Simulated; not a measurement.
Wavefunction ladder for C3H3F3, SMILES `F[C@H]1[C@@H](F)[C@H]1F`

```xyz
9

F     1.7018   -0.5248    0.6501
C     0.7707   -0.2840   -0.2941
C    -0.1784    0.8532   -0.0374
F    -0.0163    1.5333    1.1147
C    -0.6591   -0.5668    0.0743
F    -0.8862   -1.0366    1.3168
H     1.1234   -0.4826   -1.3007
H    -0.5135    1.4789   -0.8581
H    -1.3424   -0.9705   -0.6655
```

Total charge 0; spin multiplicity 1. Geometry: relaxed with PBE0-D4/def2-TZVP. Frozen core, restricted reference. CBS rows extrapolate triple and quadruple zeta; past MP2 they add the triple-zeta difference.

```tsv
basis	HF (Eh)	MP2 corr.
def2-TZVPP	-413.76243	-1.22205
def2-QZVPP	-413.78047	-1.32602
```

(1) Estimate the CCSD correlation energy and the (T) correction in each basis where they were run (hartree).

Answers

(1) 
```csv
basis,CCSD corr.,(T)
def2-TZVPP,-1.24316,-0.04332
CBS(def2),-1.42416,as TZ
```

Wall-clock times of runs on this molecule (9 atoms): PBE0-D4/def2-TZVPP single point, 1.9 s; MP2/def2-QZVPP single point, 13 s; PBE0-D4/def2-TZVP relaxation, 15 s. They ran on 4 threads of Intel Xeon Platinum 8488C. The hosts were shared with other jobs. The program was a development build.
